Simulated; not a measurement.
Input file for the program: R-PBE/def2-TZVPPD on CH4O (SMILES CO). Files ending in .json are basis or fitting sets from the Basis Set Exchange.

Input:
```yaml
crystal:
  periodic: [false, false, false]
  atoms:
    - {symbol: C, position_ang: [0.49150523, 0.49284819, 3.92032735]}
    - {symbol: O, position_ang: [-0.19882038, -0.53588589, 3.23757606]}
    - {symbol: H, position_ang: [1.40132999, 0.80595215, 3.39279993]}
    - {symbol: H, position_ang: [0.78278019, 0.10209092, 4.89568947]}
    - {symbol: H, position_ang: [-0.13485008, 1.37902381, 4.08010785]}
    - {symbol: H, position_ang: [-0.44901374, -0.20689050, 2.35926656]}
basis:
  gaussian:
    orbitals: def2-TZVPPD.json
hamiltonian:
  xc: {name: PBE}
scf: {lower_state_search: off}
```

Question: Predict the final total energy.

Answer: -115.6343 hartree.
